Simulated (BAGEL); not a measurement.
**AlHF (SMILES [F][AlH]) at ROHF/6-31G(d) (density fitting with qzvpp-jkfit, spherical functions)**

Aim: the energy change on altering one bond length of AlHF at ROHF/6-31G* (density fitting with qzvpp-jkfit, spherical functions), from 2 runs. 

The results are computed with BAGEL 1.2.2.

2 further runs of the same task are left out: 2 set aside as unsound or not needed.

**1. The molecule**

The species is AlHF (3 atoms), meant as a doublet with charge 0. SMILES: `[F][AlH]`. The shape is that of a PBE0-D4/def2-TZVP optimisation.

Bond lengths: F1–Al2 1.656 Å, Al2–H3 1.607 Å. Angles: F1–Al2–H3 115.5°.

**2. A single-point energy at ROHF/6-31G(d) (density fitting with qzvpp-jkfit, spherical functions)**

Contents of input.json:

```json
{ "bagel" : [

{
  "title" : "molecule",
  "basis" : "6-31gs.json",
  "df_basis" : "qzvpp-jkfit",
  "angstrom" : true,
  "geometry" : [
    { "atom" : "F", "xyz" : [       0.907100,       0.893200,       0.585600 ] },
    { "atom" : "Al", "xyz" : [      -0.432500,       0.318000,      -0.199500 ] },
    { "atom" : "H", "xyz" : [      -0.485400,      -1.276100,      -0.399300 ] }
  ]
},

{ "title" : "rohf", "nopen" : 1 },

{ "title" : "print", "file" : "orbitals.molden", "orbitals" : true }

]}
```

The basis set 6-31G* is read from a file made from the Basis Set Exchange's data (not shown).

The run is started by

```
$ BAGEL_NUM_THREADS=1 BAGEL input.json > input.out
```

Log:

```text
* using 1 threads per process

  ===============================================================
  ===============================================================

  *** Geometry ***

  { "atom" : "F", "xyz" : [      1.714171,      1.687903,      1.106624 ] },
  { "atom" : "Al", "xyz" : [     -0.817307,      0.600933,     -0.377000 ] },
  { "atom" : "H", "xyz" : [     -0.917273,     -2.411480,     -0.754568 ] },

  Number of auxiliary basis functions:      223

  Since a DF basis is specified, we compute 2- and 3-index integrals:
    o Being stored without compression. Storage requirement is 0.002 GB

  Number of basis functions:       34
  Number of electrons      :       23

    * METHOD: MOLECULE                             0.03

  *** Open-shell HF ***

  === Nuclear Repulsion ===
    43.3969464936

      * DIIS with orbital gradients will be used.

  === ROHF iteration (6-31gs.json) ===
      0       -341.79297346          0.07450711           0.00
      1       -341.88253275          0.05437176           0.00
      2       -341.92320214          0.03427816           0.01
      3       -341.94983824          0.00269592           0.00
      4       -341.95111509          0.00099601           0.00
      5       -341.95136804          0.00015864           0.00
      6       -341.95143297          0.00002695           0.00
      7       -341.95143747          0.00000947           0.00
      8       -341.95143777          0.00000307           0.00
      9       -341.95143804          0.00000086           0.00
     10       -341.95143811          0.00000021           0.00
     11       -341.95143812          0.00000007           0.00
     12       -341.95143812          0.00000003           0.00
     13       -341.95143812          0.00000001           0.00
    * SCF iteration converged.

    * S^2 (ROHF) is 0.7500

    * Permanent dipole moment:
           (    0.668764,    -0.015211,     0.359463) a.u.

    * METHOD: ROHF                                 0.10

    * METHOD: PRINT                                0.00

  ===============================================================
```

Wall time 0.48 s (1 thread of Intel Xeon 6975P-C (Granite Rapids), shared host); peak memory 0.14 GiB.

**3. The distorted shape at the same level**

Contents of calc.json:

```json
{ "bagel": [

{
  "title": "molecule",
  "basis": "6-31gs.json",
  "df_basis": "qzvpp-jkfit",
  "angstrom": true,
  "geometry": [
    { "atom": "F", "xyz": [       0.922971,       1.371454,       0.645543 ] },
    { "atom": "Al", "xyz": [      -0.416629,       0.796254,      -0.139557 ] },
    { "atom": "H", "xyz": [      -0.485400,      -1.276100,      -0.399300 ] }
  ]
},

{
  "title": "rohf",
  "nopen": 1
},

{
  "title": "print",
  "file": "orbitals.molden",
  "orbitals": true
}

]}
```

The basis set 6-31G* is read from a file made from the Basis Set Exchange's data (not shown).

The run is started by

```
$ BAGEL_NUM_THREADS=1 BAGEL calc.json > calc.out
```

Log:

```text
* using 1 threads per process

  ===============================================================
  ===============================================================

  *** Geometry ***

  { "atom" : "F", "xyz" : [      1.744162,      2.591672,      1.219899 ] },
  { "atom" : "Al", "xyz" : [     -0.787315,      1.504702,     -0.263725 ] },
  { "atom" : "H", "xyz" : [     -0.917273,     -2.411480,     -0.754568 ] },

  Number of auxiliary basis functions:      223

  Since a DF basis is specified, we compute 2- and 3-index integrals:
    o Being stored without compression. Storage requirement is 0.002 GB

  Number of basis functions:       34
  Number of electrons      :       23

    * METHOD: MOLECULE                             0.04

  *** Open-shell HF ***

  === Nuclear Repulsion ===
    42.1831401667

      * DIIS with orbital gradients will be used.

  === ROHF iteration (6-31gs.json) ===
      0       -341.76292444          0.07445217           0.00
      1       -341.84544517          0.05560956           0.01
      2       -341.88455623          0.03542895           0.01
      3       -341.91235414          0.00224531           0.01
      4       -341.91361806          0.00178507           0.01
      5       -341.91484530          0.00144860           0.00
      6       -341.91550979          0.00038769           0.00
      7       -341.91651105          0.00022247           0.00
      8       -341.91636949          0.00009641           0.00
      9       -341.91638365          0.00003311           0.00
     10       -341.91642034          0.00001078           0.00
     11       -341.91641526          0.00000520           0.00
     12       -341.91641404          0.00000252           0.00
     13       -341.91641384          0.00000108           0.00
     14       -341.91641479          0.00000021           0.00
     15       -341.91641456          0.00000009           0.00
     16       -341.91641453          0.00000002           0.00
     17       -341.91641454          0.00000001           0.00
     18       -341.91641454          0.00000000           0.00
    * SCF iteration converged.

    * S^2 (ROHF) is 0.7500

    * Permanent dipole moment:
           (    0.643035,    -0.472338,     0.296466) a.u.

    * METHOD: ROHF                                 0.13

    * METHOD: PRINT                                0.00

  ===============================================================
```

Wall time 0.5 s (1 thread of Intel Xeon 6975P-C (Granite Rapids), shared host); peak memory 0.14 GiB.

**4. What came out**

At ROHF/6-31G* (density fitting with qzvpp-jkfit, spherical functions):

| quantity | value |
| --- | --- |
| first shape: total energy | -341.95144 Eh |
| first shape: dipole moment | 1.93 D |
| first shape: ⟨S²⟩ | 0.750 |
| distorted shape: total energy | -341.91641 Eh |
| distorted shape: dipole moment | 2.16 D |
| distorted shape: ⟨S²⟩ | 0.750 |
| energy change with the Al2–H3 bond stretched from 1.607 to 2.090 Å | 0.953 eV |

What this shows: With the Al2–H3 bond stretched from 1.607 to 2.090 Å the energy rises by 0.95 eV (92.0 kJ/mol). The first shape isn't relaxed at this level, so the change isn't measured from a minimum.
